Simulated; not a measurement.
Input file:

```yaml
crystal:
  periodic: [false, false, false]
  atoms:
    - {symbol: W, position_ang: [0.012026, -0.000066, 0.180807]}
    - {symbol: N, position_ang: [-0.152848, 0.008308, -2.001002]}
    - {symbol: H, position_ang: [-0.076228, 0.814938, -2.594683]}
    - {symbol: H, position_ang: [0.006881, -0.918439, -2.576469]}
basis:
  gaussian: {orbitals: def2-SVP}
total_charge: 1
magnetization: {spin_polarized: false, initial_magnetization: 6}
correlation: {method: fic_mrcisd_q, electrons: all, active_space: {window: {electrons: 8, orbitals: 8}, states: [{multiplicity: 7, weights: [1, 1]}], root: 5}}
scf: {lower_state_search: off}
```

```sh
$ dft run in.yaml --threads 1 --pin off --events-out ev --progress --plain --max-ram 2393MiB
```

(1) What does the program do with this input?

Results:

(1) Refused. The input was made wrong on purpose (root beyond the states), so the run isn't a sound calculation of what was asked.
```
Error: the active space averages no state 5, counted from zero
```

Cost: the calculation behind this (4 atoms in its input) lasted 0.03 s of wall time on one thread of Arm Neoverse V1. The host was shared with other jobs. The program was a development build.
